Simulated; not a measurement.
Question: Name a neutral molecule of C, N and H with size of the dipole moment (ωB97M-V/def2-TZVPP) between 1.00 and 1.30 D and size of the dipole moment (B3LYP/def2-TZVPP) between 1.15 and 1.45 D (PBE0-D4/def2-TZVP geometry).

Answer: `CCC(C)N` (1.26 D, 1.24 D); `C1CNC1` (1.24 D, 1.22 D); `NC1CC1` (1.25 D, 1.24 D); `NC#CN` (1.26 D, 1.24 D); `CC#CNC` (1.16 D, 1.17 D); `CC=C=CN` (1.28 D, 1.29 D). Other molecules can fit too; these were computed, each in one conformer that needn't be the lowest.

B3LYP here is the variant with VWN-RPA as its local correlation; programs differ in this.

Wall-clock times of runs on species here: PBE0-D4/def2-TZVP vibrational analysis (5 runs), 46 s to 4 min each. They ran on 2 to 4 threads of various Arm Neoverse and Intel Xeon processors (where recorded). Some shared hosts; development build.
